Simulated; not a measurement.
Results of PBE (PAW) for fcc Ca.

A relaxed, unreconstructed slab of the (211) face has 12 atoms, two equal faces of 37.406 Å² each and an energy of -21799.8919 eV. A bulk cell of 6 atoms with the same orientation and in-plane k mesh has -10901.1694 eV. Energies are extrapolated to zero smearing.

Settings: plane-wave cutoff 500 eV, 6×14×1 k mesh (along the axes of the cell as run), Fermi–Dirac smearing 0.1 eV, scalar-relativistic PAW data made under PBE.

Worked out: γ = (E_slab − N E_bulk per atom)/2A = [-21799.8919 − 12 × (-10901.1694/6)]/(2 × 37.406) = 0.0327 eV/Å². With 16.022 J/m² per eV/Å² this is 0.52 J/m², or 1.22 eV per surface cell and face.
